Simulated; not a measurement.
in.yaml

```yaml
crystal:
  periodic: [false, false, false]
  atoms:
    - {symbol: Ge, position_ang: [0.084376, 0.005225, 2.100090]}
    - {symbol: P, position_ang: [-0.080498, 0.013599, -0.069856]}
    - {symbol: P, position_ang: [-0.003878, -0.018825, -2.030234]}
basis:
  gaussian: {orbitals: cc-pVDZ}
magnetization: {spin_polarized: false, initial_magnetization: 2}
correlation: {method: ccsd_t, electrons: outside_noble_gas}
```

```sh
$ dft run in.yaml --threads 1 --pin off --events-out ev --progress --plain --max-ram 2393MiB
```

(1) Roughly how long does this take on 1 thread of Arm Neoverse V1, shared host, and how much host memory?

```
715 factors; integrals over basis functions are off by at most 7.3e-4 eV
mean field evaluation 1: about -75013.8316 eV, gradient 1.0e1 eV
mean field evaluation 2: about -75014.0439 eV, gradient 1.0e1 eV
mean field evaluation 4: about -75014.8184 eV, gradient 2.4e0 eV
mean field evaluation 8: about -75014.8602 eV, gradient 3.4e-1 eV
mean field evaluation 16: about -75014.6812 eV, gradient 2.0e0 eV
mean field evaluation 32: about -75014.5967 eV, gradient 9.9e-1 eV
mean field evaluation 64: about -75014.8488 eV, gradient 1.9e-2 eV
mean field evaluation 96: about -75014.8546 eV, gradient 1.3e-1 eV
mean field evaluation 128: about -75014.8878 eV, gradient 9.1e-4 eV
mean field evaluation 160: about -75012.8268 eV, gradient 1.4e-5 eV
...
mean field evaluation 1280: about -75010.3773 eV, gradient 3.9e-1 eV
mean field evaluation 1312: about -75009.6415 eV, gradient 1.3e1 eV
mean field evaluation 1344: about -75009.9360 eV, gradient 5.2e-2 eV
mean field evaluation 1376: about -75012.8268 eV, gradient 2.8e-6 eV
mean field -75014.88777723 eV, -2756.7462788961 hartree, gradient 2.3e-6 eV, S^2 2.000000; 21 other end points of the search recorded, 0 dependent functions left out
mean field evaluation 1408: about -75015.3373 eV, gradient 2.9e0 eV
mean field evaluation 1440: about -75013.7733 eV, gradient 1.6e0 eV
mean field evaluation 1472: about -75014.5962 eV, gradient 5.4e0 eV
determinant -75014.88777723 eV, -2756.7462788961 hartree, with singles and doubles -75023.95144253 eV, -2757.0793624524 hartree
determinant -75014.87677415 eV, -2756.7458745401 hartree, with singles and doubles -75023.94936257 eV, -2757.0792860150 hartree
determinant -75014.87604598 eV, -2756.7458477805 hartree, with singles and doubles -75023.95007482 eV, -2757.0793121900 hartree
determinant -75013.09293292 eV, -2756.6803195843 hartree, with singles and doubles -75021.63196752 eV, -2756.9941233180 hartree
determinant -75013.03240701 eV, -2756.6780952981 hartree, with singles and doubles -75021.56602940 eV, -2756.9917001367 hartree
determinant -75012.82681086 eV, -2756.6705397788 hartree, with singles and doubles -75021.25726821 eV, -2756.9803533720 hartree
determinant -75012.82679394 eV, -2756.6705391570 hartree, with singles and doubles -75021.25724836 eV, -2756.9803526427 hartree
determinant -75012.82330791 eV, -2756.6704110479 hartree, with singles and doubles -75021.25408480 eV, -2756.9802363841 hartree
determinant -75012.82329096 eV, -2756.6704104251 hartree, with singles and doubles -75021.25406979 eV, -2756.9802358326 hartree
determinant -75011.84102421 eV, -2756.6343127879 hartree, with singles and doubles -75021.15352969 eV, -2756.9765410520 hartree
determinant -75011.67736849 eV, -2756.6282985509 hartree, with singles and doubles -75021.04716265 eV, -2756.9726321352 hartree
determinant -75011.66432174 eV, -2756.6278190917 hartree, with singles and doubles -75021.03793037 eV, -2756.9722928554 hartree
determinant -75011.59813669 eV, -2756.6253868362 hartree, with singles and doubles -75020.73603011 eV, -2756.9611982252 hartree
determinant -75014.88777723 eV, -2756.7462788961 hartree, with singles and doubles -75023.95290261 eV, -2757.0794161092 hartree
determinant -75014.87677415 eV, -2756.7458745401 hartree, with singles and doubles -75023.95105670 eV, -2757.0793482734 hartree
determinant -75014.87604598 eV, -2756.7458477805 hartree, with singles and doubles -75023.95148824 eV, -2757.0793641319 hartree
mean field evaluation 1504: about -75014.8487 eV, gradient 2.0e-2 eV
mean field evaluation 1536: about -75014.8491 eV, gradient 1.6e-2 eV
unrestricted determinant -75015.89177596 eV, -2756.7831751688 hartree, S^2 2.5286
24 core orbitals not correlated: weight in the atoms' cores, before any rotation towards them, 0.999 or more for the frozen orbitals, at most 0.000 for the correlated occupied ones
reference -75014.87677415 eV, -2756.7458745401 hartree; 8, 6 occupied and 31, 33 virtual orbitals, 715 factors
second order -8.35771364 eV of doubles, -0.18144967 eV of singles
cycle   1  -9.07428977 eV  change   -7.2e-6 eV  update   3.5e-6
perturbative correction -0.56607411 eV, -0.0208028398 hartree
Total energy: -75024.51713803 eV, -2757.1001513783 hartree
```

The T1 diagnostic is 0.046.

## Answers

(1) 89 s wall and 0.16 GiB.
